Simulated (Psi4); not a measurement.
C₂H₅O (SMILES [CH2-]CO), charge -1, singlet, at the geometry of the source list (a gas-phase anion, which may not be bound at this level). Base run: R2SCAN/cc-pVDZ (Psi4).

Geometry (Å):
```xyz
8

C      1.1215    -0.4821     0.0000
C     -0.0467     0.4778     0.0000
O     -1.2368    -0.3094     0.0000
H     -1.9933     0.2998     0.0000
H     -0.0042     1.1258     0.8869
H     -0.0042     1.1258    -0.8869
H      1.0819    -1.1189     0.8859
H      1.0819    -1.1189    -0.8859
```
Charge -1, spin multiplicity 1.
All else is at Psi4's defaults (density fitting).
Base energy -154.25800 Eh.

Each row names what was changed in the base input (with any setting that the change needs).

```csv
change,ΔE vs base (mEh),SCF cycles,grid points,basis functions
base,0.000,10,172920,67
guess = sapgau,0.000,10,172920,67
basis_guess = sto-3g,0.000,9,172920,67
scf_initial_accelerator = ediis,0.000,10,172920,67
damping_percentage = 50,-0.003,67,172920,67
dft_spherical_points = 194,-0.054,10,111160,67
df_basis_scf = cc-pvqz-jkfit,0.091,10,172920,67
dft_radial_scheme = multiexp,0.006,10,180161,67
puream = true,0.000,10,172920,67
ints_tolerance = 1e-8,0.000,10,172920,67
d_convergence = 1e-4,0.000,9,172920,67
dft_radial_scheme = becke,0.010,10,152510,67
dft_spherical_points = 590,-0.004,10,337334,67
```

A gas-phase anion may not be bound at this level; its values then depend on the basis.
